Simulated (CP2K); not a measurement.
# CH4 (methane): B3LYP/def2-TZVPP

What is the vertical singlet–triplet gap of CH4 (methane) at B3LYP/def2-TZVPP? 

The calculation is run with CP2K 2026.2.

**1. The structure to begin with**

The species is CH4 (5 atoms), meant as a singlet with charge 0. SMILES: `C`. Geometry: relaxed at PBE0-D4/def2-TZVP.

Bond lengths: C1–H2 1.090 Å, C1–H3 1.090 Å, C1–H4 1.090 Å, C1–H5 1.090 Å. Angles: H2–C1–H3 109.5°, H2–C1–H4 109.5°, H2–C1–H5 109.5°, H3–C1–H4 109.5°, H3–C1–H5 109.5°, H4–C1–H5 109.5°.

**2. The energy at B3LYP/def2-TZVPP**

File calc.inp:

```
&GLOBAL
  PROJECT_NAME calc
  RUN_TYPE ENERGY
  PRINT_LEVEL MEDIUM
&END GLOBAL

&FORCE_EVAL
  METHOD QUICKSTEP
  &DFT
    BASIS_SET_FILE_NAME ./def2_tzvpp.basis
    POTENTIAL_FILE_NAME POTENTIAL
    CHARGE 0
    MULTIPLICITY 1
    # Quickstep
    &QS
      METHOD GAPW
      EPS_DEFAULT 1.0E-10
    &END QS
    # real-space grids
    &MGRID
      CUTOFF 280
      REL_CUTOFF 50
      NGRIDS 4
    &END MGRID
    # cluster boundary conditions
    &POISSON
      PERIODIC NONE
      POISSON_SOLVER MULTIPOLE
    &END POISSON
    # self-consistent field
    &SCF
      SCF_GUESS ATOMIC
      EPS_SCF 1.0E-07
      MAX_SCF 150
      ADDED_MOS 5
      &DIAGONALIZATION
        ALGORITHM STANDARD
      &END DIAGONALIZATION
      &MIXING
        METHOD DIRECT_P_MIXING
        ALPHA 0.4
      &END MIXING
    &END SCF
    # exchange and correlation
    &XC
      &XC_FUNCTIONAL
        &HYB_GGA_XC_B3LYP
        &END HYB_GGA_XC_B3LYP
      &END XC_FUNCTIONAL
      # exact exchange
      &HF
        FRACTION 0.2
        &SCREENING
          EPS_SCHWARZ 1.0E-10
          SCREEN_ON_INITIAL_P F
        &END SCREENING
        &INTERACTION_POTENTIAL
          POTENTIAL_TYPE COULOMB
        &END INTERACTION_POTENTIAL
        &MEMORY
          MAX_MEMORY 1050
        &END MEMORY
      &END HF
    &END XC
    # extra output
    &PRINT
      &MOMENTS
        PERIODIC F
        REFERENCE COM
        MAX_MOMENT 1
      &END MOMENTS
      &MO ON
        ENERGIES T
        OCCUPATION_NUMBERS T
        NDIGITS 6
        &EACH
          QS_SCF 0
        &END EACH
        ADD_LAST NUMERIC
      &END MO
      &LOWDIN ON
      &END LOWDIN
      &HIRSHFELD OFF
      &END HIRSHFELD
      &MO_MOLDEN ON
        NDIGITS 8
      &END MO_MOLDEN
    &END PRINT
  &END DFT
  &SUBSYS
    &CELL
      ABC [angstrom] 8.7 8.6 8.7
      PERIODIC NONE
    &END CELL
    &COORD
      UNIT bohr
      C      0.0000000     0.0000000     0.0000000
      H      0.3004665    -0.4595814     1.9845904
      H     -1.9023873     0.7468198    -0.2511446
      H      0.2262002    -1.6998086    -1.1400718
      H      1.3759096     1.4123813    -0.5931850
    &END COORD
    &TOPOLOGY
      &CENTER_COORDINATES
      &END CENTER_COORDINATES
    &END TOPOLOGY
    &KIND C
      BASIS_SET def2-TZVPP
      POTENTIAL ALL
      LEBEDEV_GRID 194
      RADIAL_GRID 100
    &END KIND
    &KIND H
      BASIS_SET def2-TZVPP
      POTENTIAL ALL
      LEBEDEV_GRID 194
      RADIAL_GRID 100
    &END KIND
  &END SUBSYS
&END FORCE_EVAL
```

Started as:

```console
$ OMP_NUM_THREADS=1 cp2k.psmp calc.inp > calc.out
```

Log:

```text
CP2K| version string:                                       CP2K version 2026.2
[...]
 GLOBAL| Method name                                                        CP2K
[...]
 GLOBAL| Run type                                                         ENERGY
[...]
 DFT| Spin restricted Kohn-Sham (RKS) calculation                            RKS
 DFT| Multiplicity                                                             1
[...]
 DFT| Charge                                                                   0
[...]
 FUNCTIONAL| HYB_GGA_XC_B3LYP:
[...]
 QS| Method:                                                                GAPW
[...]
 QS| Density cutoff [a.u.]:                                                140.0
[...]
 QS| Relative density cutoff [a.u.]:                                        25.0
[...]
                             - Atoms:                                          5
[...]
                             - Spherical basis functions:                     87
[...]
 Number of electrons:                                                         10
[...]
     1 P_Mix/Diag. 0.40E+00    2.8     0.33992456       -40.4741326793 -4.05E+01
[...]
    11 DIIS/Diag.  0.30E-06    1.1     0.00000006       -40.5391159058 -1.21E-13
  *** SCF run converged in    11 steps ***
[...]
  Overlap energy of the core charge distribution:               0.00000354287382
  Self energy of the core charge distribution:                -34.75464245452878
  Core Hamiltonian energy:                                     -5.23964745219603
  Hartree energy:                                              13.89981907957591
  Exchange-correlation energy:                                 -2.66656803799936
  Hartree-Fock Exchange energy:                                -1.31613627928190
[...]
                     Mulliken Population Analysis
 #  Atom  Element  Kind  Atomic population                           Net charge
       1     C        1          6.384223                             -0.384223
       2     H        2          0.903847                              0.096153
       3     H        2          0.903893                              0.096107
       4     H        2          0.904008                              0.095992
       5     H        2          0.904030                              0.095970
 # Total charge                             10.000000                  0.000000
[...]
  Dipole moment [Debye]
    X= -0.4202059E-03 Y= -0.1763017E-03 Z=  0.6750874E-03  Total=      0.0008145
 ENERGY| Total FORCE_EVAL ( QS ) energy [hartree]            -40.539115905819152
[...]
```

Run time: 15 s. Hardware: 1 thread of Arm Neoverse V1, shared host; peak memory 0.47 GiB.

**3. The triplet, same level**

File mol.inp:

```
&FORCE_EVAL
   METHOD QUICKSTEP
   &DFT
      BASIS_SET_FILE_NAME ./def2_tzvpp.basis
      POTENTIAL_FILE_NAME POTENTIAL
      MULTIPLICITY 3
      UKS T
      # Quickstep
      &QS
         METHOD GAPW
         EPS_DEFAULT 1.0E-10
      &END QS
      &MGRID
         CUTOFF 280
         REL_CUTOFF 50
         NGRIDS 4
      &END MGRID
      # no periodic images
      &POISSON
         PERIODIC NONE
         POISSON_SOLVER MULTIPOLE
      &END POISSON
      # self-consistent field
      &SCF
         SCF_GUESS ATOMIC
         EPS_SCF 1.0E-06
         MAX_SCF 50
         &OT
            MINIMIZER DIIS
            PRECONDITIONER FULL_ALL
         &END OT
         &OUTER_SCF
            EPS_SCF 1.0E-06
            MAX_SCF 8
         &END OUTER_SCF
      &END SCF
      &XC
         &XC_FUNCTIONAL
            &HYB_GGA_XC_B3LYP
            &END HYB_GGA_XC_B3LYP
         &END XC_FUNCTIONAL
         &HF
            FRACTION 0.2
            &SCREENING
               EPS_SCHWARZ 1.0E-10
            &END SCREENING
            &MEMORY
               MAX_MEMORY 1050
            &END MEMORY
         &END HF
      &END XC
      &PRINT
         &MOMENTS
            PERIODIC F
            REFERENCE COM
            MAX_MOMENT 1
         &END MOMENTS
         &MO_CUBES
            NLUMO 1
            NHOMO -1
            WRITE_CUBE F
         &END MO_CUBES
         &LOWDIN ON
         &END LOWDIN
         &HIRSHFELD OFF
         &END HIRSHFELD
      &END PRINT
   &END DFT
   &SUBSYS
      # vacuum box
      &CELL
         ABC 8.7 8.6 8.7
         PERIODIC NONE
      &END CELL
      &COORD
         UNIT bohr
         C      0.0000000     0.0000000     0.0000000
         H      0.3004665    -0.4595814     1.9845904
         H     -1.9023873     0.7468198    -0.2511446
         H      0.2262002    -1.6998086    -1.1400718
         H      1.3759096     1.4123813    -0.5931850
      &END COORD
      &TOPOLOGY
         &CENTER_COORDINATES
         &END CENTER_COORDINATES
      &END TOPOLOGY
      &KIND C
         BASIS_SET def2-TZVPP
         POTENTIAL ALL
         LEBEDEV_GRID 194
         RADIAL_GRID 100
      &END KIND
      &KIND H
         BASIS_SET def2-TZVPP
         POTENTIAL ALL
         LEBEDEV_GRID 194
         RADIAL_GRID 100
      &END KIND
   &END SUBSYS
&END FORCE_EVAL
&GLOBAL
   PROJECT_NAME mol
   RUN_TYPE ENERGY
   PRINT_LEVEL MEDIUM
&END GLOBAL
```

Started as:

```console
$ OMP_NUM_THREADS=1 cp2k.psmp -i mol.inp > mol.out 2>&1
```

Log (excerpt; [...] marks lines left out):

```text
CP2K| version string:                                       CP2K version 2026.2
[...]
 GLOBAL| Method name                                                        CP2K
[...]
 GLOBAL| Run type                                                         ENERGY
[...]
 DFT| Spin unrestricted (spin-polarized) Kohn-Sham calculation               UKS
 DFT| Multiplicity                                                             3
[...]
 DFT| Charge                                                                   0
[...]
 FUNCTIONAL| HYB_GGA_XC_B3LYP:
[...]
 QS| Method:                                                                GAPW
[...]
 QS| Density cutoff [a.u.]:                                                140.0
[...]
 QS| Relative density cutoff [a.u.]:                                        25.0
[...]
                             - Atoms:                                          5
[...]
                             - Spherical basis functions:                     87
[...]
 Number of electrons:                                                          6
[...]
     1 OT DIIS     0.15E+00    3.7     0.09140509       -38.6744637383 -3.87E+01
[...]
    21 OT DIIS     0.15E+00    2.0     0.00000062       -40.1471470623 -9.64E-08
  *** SCF run converged in    21 steps ***
[...]
  Overlap energy of the core charge distribution:               0.00000354287382
  Self energy of the core charge distribution:                -34.75464245452878
  Core Hamiltonian energy:                                     -5.25055373052924
  Hartree energy:                                              14.17587605315533
  Exchange-correlation energy:                                 -2.56081026296198
  Hartree-Fock Exchange energy:                                -1.29061075435063
[...]
                     Mulliken Population Analysis
 #  Atom  Element  Kind  Atomic population (alpha,beta) Net charge  Spin moment
       1     C        1         1.828964     2.764251     1.406785    -0.935286
       2     H        2         1.594185     0.083775    -0.677960     1.510410
       3     H        2         0.860544     0.384222    -0.244766     0.476322
       4     H        2         0.856515     0.383785    -0.240299     0.472730
[...]
  Dipole moment [Debye]
    X= -0.1662722E+00 Y=  0.2527520E+00 Z= -0.1133939E+01  Total=      1.1736048
[...]
 HOMO - LUMO gap [eV] :    2.714506
 ENERGY| Total FORCE_EVAL ( QS ) energy [hartree]            -40.147147062326027
[...]
```

Run time: 4.3 min. Hardware: 1 thread of Arm Neoverse V1, shared host; peak memory 0.55 GiB.

**4. Outcome**

Level: B3LYP/def2-TZVPP.

| quantity | value |
| --- | --- |
| singlet: total energy | -40.53912 Eh |
| singlet: dipole moment | 0.00 D |
| singlet: HOMO energy | -10.75 eV |
| singlet: LUMO energy | 1.31 eV |
| singlet: HOMO–LUMO gap | 12.07 eV |
| triplet: total energy | -40.14715 Eh |
| triplet: dipole moment | 1.17 D |
| triplet: HOMO energy (highest over α and β) | -1.49 eV |
| triplet: ⟨S²⟩ | 2.003 |
| vertical energy of the triplet above the singlet | 10.666 eV |

In words: At this shape the triplet lies 10.67 eV (246 kcal/mol) above the singlet. Mulliken charges (singlet) run from -0.38 on C1 to +0.10 on H2; they depend strongly on the basis.
